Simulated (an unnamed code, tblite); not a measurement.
Polycrystal shear modulus (GPa) of solids drawn from the class of tetrahedrally bonded semiconductors and semimetals, at two levels: GFN2-xTB tight binding with its D4 term, in tblite, supercell at the zone centre, Fermi filling at 1000 K (free energies), no spin polarisation (tblite), and r²SCAN (PAW; the unnamed code).

| solid | GFN2-xTB | r²SCAN | shift (%) |
|---|---|---|---|
| zinc-blende ZnSe | 18.5 | 30.1 | +63 |
| 2H-SiC | 114 | 201 | +76 |
| zinc-blende CdSe | 8.28 | 15.3 | +85 |
| cubic BN | 342 | 404 | +18.1 |
| wurtzite BN (high-pressure phase) | 346 | 405 | +17.1 |
| zinc-blende BAs | 95.7 | 137 | +43 |
| zinc-blende CuI | 12.2 | 15.8 | +30 |
| zinc-blende CdTe | 9.86 | 14.1 | +43 |
| zinc-blende BP | 137 | 174 | +27 |
| zinc-blende GaAs | 14.8 | 47.7 | +222 |

The shifts run from +17.1 % to +222 %, with a median of +43 %.

Over all 10 rows r²SCAN is the larger in 10.

The unnamed code's runs of these crystals have no spin polarisation.

Spin–orbit coupling is left out, also for the solids with elements from indium on (zinc-blende CuI, zinc-blende CdTe); its size isn't shown.

Each level is taken at its own relaxed cell, except GFN2-xTB for zinc-blende CuI, which is taken at an unrelaxed starting cell, so that row's shift also holds the effect of the cell. Caveats: the method was fitted mainly to molecules (GFN2-xTB: zinc-blende ZnSe, 2H-SiC, zinc-blende CdSe, cubic BN, wurtzite BN, zinc-blende BAs and 4 more); the run uses a supercell at the zone centre in place of a k mesh (GFN2-xTB: zinc-blende ZnSe, 2H-SiC, zinc-blende CdSe, cubic BN, wurtzite BN, zinc-blende BAs and 4 more). The unnamed code's density-functional and Hartree–Fock values are scalar-relativistic unless marked +SOC, with PAW data made under PBE.
